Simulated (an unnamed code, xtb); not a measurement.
PBE against CCSD(T) for [CH3O]+, multiplicity 1. Each level is taken at its own relaxed geometries (xtb for GFN1-xTB, GFN2-xTB; the unnamed code for the rest; where no basis is named, def2-TZVP; correlated levels with the program's default frozen cores; DFT functionals carry a dispersion term only where D3 is named; B3LYP without a tag has the VWN-RPA local term).

The structure compared is the lowest at CCSD(T) among those that both levels reach and that pass the checks made (modes over 15 cm⁻¹, clear bonding, no singlet with degenerate open orbitals and, where defined, T1 under 0.022 for singlets or 0.03 for open shells and <S²> within 0.1 of the pure value). Its geometry at PBE:

```xyz
5

C     -0.4118    -0.0024     0.0062
O      0.7362    -0.5067     0.0051
H     -1.2434    -0.7197     0.0412
H     -0.5700     1.0868    -0.0258
H      1.4890     0.1422    -0.0266
```
Charge +1, spin multiplicity 1.

```
quantity                                       GFN1-xTB  GFN2-xTB  B3LYP/6-31G*  HF/6-31G*     HF    PBE    MP2     CCSD(T)
---------------------------------------------  --------  --------  ------------  ---------  -----  -----  -----  ----------
[CH][OH2+] (Cs) above C=[OH+] (Cs) (kcal/mol)      59.3         -          83.1          -      -   82.1      -  (withheld)
mean C–H bond (Å)                                 1.097     1.099         1.093      1.078  1.080  1.100  1.088  (withheld)
mean O–C bond (Å)                                 1.226     1.222         1.252      1.232  1.226  1.254  1.247  (withheld)
mean O–H bond (Å)                                 0.990     0.993         0.989      0.965  0.960  0.994  0.986  (withheld)
highest mode (cm⁻¹)                                3292      3087          3529       3884   3908   3448   3571  (withheld)
harmonic zero-point energy (kcal/mol)             23.62     23.21         25.52      27.49  27.21  24.68  25.73  (withheld)
```

Task: Estimate the withheld CCSD(T) values from the levels shown.

Result: 
- [CH][OH2+] (Cs) above C=[OH+] (Cs) (kcal/mol), CCSD(T): 79.3
- mean C–H bond (Å), CCSD(T): 1.091
- mean O–C bond (Å), CCSD(T): 1.251
- mean O–H bond (Å), CCSD(T): 0.985
- highest mode (cm⁻¹), CCSD(T): 3579
- harmonic zero-point energy (kcal/mol), CCSD(T): 25.50

PBE − CCSD(T): [CH][OH2+] (Cs) above C=[OH+] (Cs) (kcal/mol) +2.8; mean C–H bond (Å) +0.009; mean O–C bond (Å) +0.003; mean O–H bond (Å) +0.009; highest mode (cm⁻¹) -131; harmonic zero-point energy (kcal/mol) -0.82.

A dash: that level gave no like point that passes the checks.

Energy differences are electronic, without zero-point terms. The ab initio and DFT runs are restricted. Only some starts were tried; other isomers or loose complexes may lie lower. Modes are matched by rank, not by symmetry. 

CCSD(T) is a level with limits of its own, so these are differences from it and not errors. Differences are taken before rounding.
GFN1-xTB, B3LYP/6-31G*, PBE, CCSD(T): The multiplicity was held at 1; other spin states were not compared, and one may lie lower.
CCSD(T): The log notes that the restricted HF determinant, a minimum among restricted ones, is lowered by spin polarisation, as is common in HF with low-lying triplets, stretched bonds or diradicals.
Bonds are judged by distance (1.2 times the sum of covalent radii, 1.32 for bridging hydrogen, 1.5 where pieces are held stiffly; atoms across a flat four-ring of two O, N, S or halogen bridges, and doubly bridged s-block atoms, are not joined).
